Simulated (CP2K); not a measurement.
# CH2NP (SMILES NC#P) at GFN1-xTB

Aim: the energy difference between two shapes of CH2NP at GFN1-xTB, from 2 runs. 

The calculation is run with CP2K 2026.2.

3 further runs of the same task are left out: 3 set aside as unsound or not needed.

### 1 The system as given

CH2NP: 5 atoms, total charge 0, spin state singlet. As SMILES, `NC#P`. The coordinates come from a GFN2-xTB relaxation.

Bond lengths: N1–C2 1.325 Å, C2–P3 1.558 Å, N1–H4 1.010 Å, N1–H5 1.010 Å. Angles: N1–C2–P3 176.6°, C2–N1–H4 117.7°, C2–N1–H5 117.8°, H4–N1–H5 115.1°.

### 2 Energy and forces at GFN1-xTB

Input file molecule.pdb:

```
HETATM    1 N    MOL A   1      -0.250   0.479  -0.377  1.00  0.00           N
HETATM    2 C    MOL A   1       0.394  -0.480   0.271  1.00  0.00           C
HETATM    3 P    MOL A   1       1.223  -1.595   0.976  1.00  0.00           P
HETATM    4 H    MOL A   1      -1.046   0.214  -0.939  1.00  0.00           H
HETATM    5 H    MOL A   1      -0.322   1.382   0.069  1.00  0.00           H
END
```

Input file calc.inp:

```
&GLOBAL
  PROJECT calc
  RUN_TYPE ENERGY_FORCE
  PRINT_LEVEL MEDIUM
&END GLOBAL
&FORCE_EVAL
  METHOD Quickstep
  &DFT
    ! Quickstep
    &QS
      METHOD XTB
      EPS_DEFAULT 1.0E-10
      &XTB
        GFN_TYPE TBLITE
        &TBLITE
          METHOD GFN1
        &END TBLITE
        CHECK_ATOMIC_CHARGES F
      &END XTB
    &END QS
    ! no periodic images
    &POISSON
      PERIODIC NONE
      POISSON_SOLVER ANALYTIC
    &END POISSON
    ! SCF settings
    &SCF
      SCF_GUESS ATOMIC
      EPS_SCF 1.0E-06
      MAX_SCF 150
      ADDED_MOS 2
      &DIAGONALIZATION
        ALGORITHM STANDARD
      &END DIAGONALIZATION
      &MIXING
        METHOD DIRECT_P_MIXING
        ALPHA 0.4
      &END MIXING
    &END SCF
    &PRINT
      &MOMENTS
        PERIODIC F
        REFERENCE COM
        MAX_MOMENT 1
      &END MOMENTS
      &MO ON
        ENERGIES T
        OCCUPATION_NUMBERS T
        NDIGITS 6
        &EACH
          QS_SCF 0
        &END EACH
        ADD_LAST NUMERIC
      &END MO
      &HIRSHFELD OFF
      &END HIRSHFELD
    &END PRINT
  &END DFT
  ! structure
  &SUBSYS
    &CELL
      ABC 14.3 15 13.9
      PERIODIC NONE
    &END CELL
    &TOPOLOGY
      COORD_FILE_NAME molecule.pdb
      COORD_FILE_FORMAT PDB
      CONN_FILE_FORMAT OFF
      &CENTER_COORDINATES
      &END CENTER_COORDINATES
    &END TOPOLOGY
  &END SUBSYS
  ! extra output
  &PRINT
    &FORCES ON
    &END FORCES
  &END PRINT
&END FORCE_EVAL
```

The run is started by

```
$ OMP_NUM_THREADS=1 cp2k.psmp -i calc.inp -o calc.out
```

The log of the run:

```text
CP2K| version string:                                       CP2K version 2026.2
[...]
 GLOBAL| Method name                                                        CP2K
[...]
 GLOBAL| Run type                                                   ENERGY_FORCE
[...]
                             - Atoms:                                          5
[...]
                             - Spherical basis functions:                     21
[...]
 Number of electrons:                                                         16
[...]
  *** SCF run converged in    10 steps ***
[...]
  Fermi energy:                                                -0.27356554195947
[...]
 TB_DIPOLE| Moment [Debye]         -1.17845372       1.04899365      -0.37073015
 TB_DIPOLE| Derivative [a.u.]       0.00000000       0.00000000       0.00000000
[...]
 ENERGY| Total FORCE_EVAL ( QS ) energy [hartree]             -8.938097210554176
 FORCES| Atomic forces [hartree/bohr]
 FORCES|   Atom     x               y               z               |f|
 FORCES|      1 -1.37356559E-02  2.18238058E-02 -1.57424464E-02   3.02121062E-02
 FORCES|      2  1.51755804E-02 -2.17928009E-02  1.47133918E-02   3.03596494E-02
 FORCES|      3 -8.14115563E-04  5.02858483E-04 -1.44069936E-04   9.67681223E-04
 FORCES|      4  4.98104038E-04  1.04472632E-03  1.69567162E-03   2.05301314E-03
 FORCES|      5 -1.12391300E-03 -1.57858968E-03 -5.22547059E-04   2.00703294E-03
 FORCES| Sum    -5.63785130E-18  1.07769696E-16  1.12323345E-16
 FORCES| Total atomic force                                       1.55764651E-16
[...]
```

Run time: 0.4 s. Hardware: 1 thread of Arm Neoverse N1, shared host; peak memory 0.14 GiB.

### 3 The distorted shape at the same level

Input file molecule.pdb:

```
HETATM    1 N    MOL A   1      -0.277   0.461  -0.364  1.00  0.00           N
HETATM    2 C    MOL A   1       0.372  -0.483   0.254  1.00  0.00           C
HETATM    3 P    MOL A   1       1.234  -1.566   0.959  1.00  0.00           P
HETATM    4 H    MOL A   1      -1.048   0.208  -0.977  1.00  0.00           H
HETATM    5 H    MOL A   1      -0.335   1.409   0.047  1.00  0.00           H
END
```

Input file molecule.inp:

```
&GLOBAL
   PROJECT_NAME molecule
   RUN_TYPE ENERGY_FORCE
   PRINT_LEVEL MEDIUM
&END GLOBAL
&FORCE_EVAL
   METHOD QS
   &DFT
      ! Quickstep
      &QS
         METHOD XTB
         EPS_DEFAULT 1.0E-10
         &XTB
            GFN_TYPE TBLITE
            &TBLITE
               METHOD GFN1
            &END TBLITE
            CHECK_ATOMIC_CHARGES F
         &END XTB
      &END QS
      ! cluster boundary conditions
      &POISSON
         PERIODIC NONE
         POISSON_SOLVER ANALYTIC
      &END POISSON
      &SCF
         SCF_GUESS ATOMIC
         EPS_SCF 1.0E-06
         MAX_SCF 150
         ADDED_MOS 2
         &DIAGONALIZATION
            ALGORITHM STANDARD
         &END DIAGONALIZATION
         &MIXING
            METHOD DIRECT_P_MIXING
            ALPHA 0.4
         &END MIXING
      &END SCF
      ! extra output
      &PRINT
         &MOMENTS
            PERIODIC F
            REFERENCE COM
            MAX_MOMENT 1
         &END MOMENTS
         &MO ON
            ENERGIES T
            OCCUPATION_NUMBERS T
            NDIGITS 6
            &EACH
               QS_SCF 0
            &END EACH
            ADD_LAST NUMERIC
         &END MO
         &HIRSHFELD OFF
         &END HIRSHFELD
      &END PRINT
   &END DFT
   &SUBSYS
      &CELL
         ABC 14.3 15 13.9
         PERIODIC NONE
      &END CELL
      &TOPOLOGY
         COORD_FILE_NAME molecule.pdb
         COORD_FILE_FORMAT PDB
         CONN_FILE_FORMAT OFF
         &CENTER_COORDINATES
         &END CENTER_COORDINATES
      &END TOPOLOGY
   &END SUBSYS
   &PRINT
      &FORCES ON
      &END FORCES
   &END PRINT
&END FORCE_EVAL
```

The run is started by

```
$ OMP_NUM_THREADS=1 cp2k.psmp -i molecule.inp -o molecule.out
```

The log of the run:

```text
CP2K| version string:                                       CP2K version 2026.2
[...]
 GLOBAL| Method name                                                        CP2K
[...]
 GLOBAL| Run type                                                   ENERGY_FORCE
[...]
                             - Atoms:                                          5
[...]
                             - Spherical basis functions:                     21
[...]
 Number of electrons:                                                         16
[...]
  *** SCF run converged in    10 steps ***
[...]
  Fermi energy:                                                -0.27025484052903
[...]
 TB_DIPOLE| Moment [Debye]         -1.20447848       1.16947829      -0.51177137
 TB_DIPOLE| Derivative [a.u.]       0.00000000       0.00000000       0.00000000
[...]
 ENERGY| Total FORCE_EVAL ( QS ) energy [hartree]             -8.935467234736008
 FORCES| Atomic forces [hartree/bohr]
 FORCES|   Atom     x               y               z               |f|
 FORCES|      1 -3.12064637E-02  5.15408592E-02 -2.33077336E-02   6.46030494E-02
 FORCES|      2  2.26893507E-02 -2.89970517E-02  2.18954342E-02   4.28374332E-02
 FORCES|      3  3.36219340E-03 -5.89970174E-03  3.41854048E-03   7.60244987E-03
 FORCES|      4  4.70183863E-03  3.12170939E-03  5.21419935E-03   7.68376411E-03
 FORCES|      5  4.53080968E-04 -1.97658152E-02 -7.22044044E-03   2.10482183E-02
 FORCES| Sum     6.50521303E-17 -2.01227923E-16 -2.42861287E-17
 FORCES| Total atomic force                                       2.12871494E-16
[...]
```

Run time: 0.4 s. Hardware: 1 thread of Arm Neoverse N1, shared host; peak memory 0.14 GiB.

### 4 Results

Level: GFN1-xTB.

```
                                                  quantity        value
                                 first shape: total energy  -8.93810 Eh
    first shape: dipole moment (from atomic charges alone)       1.62 D
                                  first shape: HOMO energy     -9.87 eV
                                  first shape: LUMO energy     -6.55 eV
                                first shape: HOMO–LUMO gap      3.32 eV
                     first shape: largest force on an atom   1.561 eV/Å
                             distorted shape: total energy  -8.93547 Eh
distorted shape: dipole moment (from atomic charges alone)       1.76 D
                              distorted shape: HOMO energy     -9.74 eV
                              distorted shape: LUMO energy     -6.46 eV
                            distorted shape: HOMO–LUMO gap      3.28 eV
                 distorted shape: largest force on an atom   3.322 eV/Å
                    energy change with the atoms displaced     0.072 eV
```

In words: With the atoms displaced the energy rises by 0.07 eV (1.7 kcal/mol). The first shape isn't relaxed at this level, so the change isn't measured from a minimum. The largest force (first shape) is 1.56 eV/Å: the shape isn't a stationary point for this species at this level. The dipole (first shape) comes from point charges on the atoms alone, without atomic dipoles, so it is partial. The dipole (distorted shape) comes from point charges on the atoms alone, without atomic dipoles, so it is partial.
